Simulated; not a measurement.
in.yaml

```yaml
crystal:
  periodic: [false, false, false]
  atoms:
    - {symbol: Si, position_ang: [0.072297, -0.489549, -0.003304]}
    - {symbol: F, position_ang: [-0.092577, 0.450978, -1.274543]}
    - {symbol: F, position_ang: [-0.015957, 0.418555, 1.282942]}
    - {symbol: H, position_ang: [1.308307, -1.364773, 0.018323]}
    - {symbol: H, position_ang: [-1.277062, -1.383906, -0.084560]}
basis:
  gaussian: {orbitals: cc-pVDZ}
correlation: {active_space: {ras: {orbitals: [10, 0, 39], electrons: 20, max_holes: 2, max_particles: 2}, fixed_orbitals: true}}
scf: {lower_state_search: off}
```

```sh
$ dft run in.yaml --threads 1 --pin off --events-out ev --progress --plain --max-ram 2393MiB
```

Output:

```
these checks for a lower state are left out or cut short: stability, starts, cluster_reference, orbital_swaps, neighbouring_geometries, increment
527 factors; integrals over basis functions are off by at most 1.1e-3 eV
mean field evaluation 1: about -13306.4882 eV, gradient 3.2e1 eV
mean field evaluation 2: about -13306.5334 eV, gradient 3.2e1 eV
mean field evaluation 4: about -13308.4304 eV, gradient 1.6e0 eV
mean field evaluation 8: about -13308.4453 eV, gradient 5.1e-2 eV
mean field -13308.44527181 eV, -489.0763429508 hartree, gradient 5.9e-7 eV, S^2 0.000000; 0 other end points of the search recorded, 0 dependent functions left out
reference -13308.44527181 eV, -489.0763429508 hartree; 17, 17 occupied and 39, 39 virtual orbitals, 527 factors
state -13320.57781216 eV, -489.5222055848 hartree
Total energy: -13320.57781216 eV, -489.5222055848 hartree
Checks for a lower state left out: stability, starts, cluster_reference, orbital_swaps, neighbouring_geometries, increment
```

Ran on 1 thread of Arm Neoverse V1, shared host: 9 s wall, 0.23 GiB peak host memory.
